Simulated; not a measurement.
System: ethanol, C2H6O (charge 0, singlet). SMILES: CCO

Atoms: C1, C2, O3, H4, H5, H6, H7, H8, H9. Bonds: C1-C2, C1-H7, C1-H8, C1-H9, C2-O3, C2-H5, C2-H6, O3-H4.

Optimised bond lengths (Å) and angles (degrees) at several levels: SVWN5/def2-TZVP with the program; PBE/def2-TZVP with the program; r2SCAN/def2-TZVP with the program; B3LYP-D3(BJ)/def2-TZVP with the program; PBE0/def2-TZVP with the program; wB97X-V/def2-TZVP with the program; MP2/def2-TZVP with the program.

| coordinate | SVWN5/def2-TZVP | PBE/def2-TZVP | r2SCAN/def2-TZVP | B3LYP-D3(BJ)/def2-TZVP | PBE0/def2-TZVP | wB97X-V/def2-TZVP | MP2/def2-TZVP |
|---|---|---|---|---|---|---|---|
| C1-C2 | 1.496 | 1.516 | 1.510 | 1.513 | 1.507 | … | 1.510 |
| C1-H7 | 1.101 | 1.100 | 1.092 | 1.092 | 1.092 | … | 1.091 |
| C1-H8 | 1.101 | 1.099 | 1.092 | 1.091 | 1.092 | … | 1.090 |
| C2-O3 | 1.409 | 1.433 | 1.426 | 1.427 | 1.415 | … | 1.425 |
| C2-H5 | 1.111 | 1.107 | 1.100 | 1.097 | 1.099 | 1.099 | 1.096 |
| O3-H4 | 0.972 | 0.971 | 0.963 | 0.962 | 0.960 | … | 0.964 |
| C2-C1-H7 | 111.0 | 110.5 | 110.6 | 110.4 | 110.5 | 110.5 | 110.6 |
| C2-C1-H8 | 110.4 | 110.6 | 110.4 | 110.5 | 110.5 | 110.3 | 110.3 |

Q: What belongs in the gaps?

A: 
- C1-C2, wB97X-V/def2-TZVP: 1.514
- C1-H7, wB97X-V/def2-TZVP: 1.094
- C1-H8, wB97X-V/def2-TZVP: 1.093
- C2-O3, wB97X-V/def2-TZVP: 1.423
- O3-H4, wB97X-V/def2-TZVP: 0.961
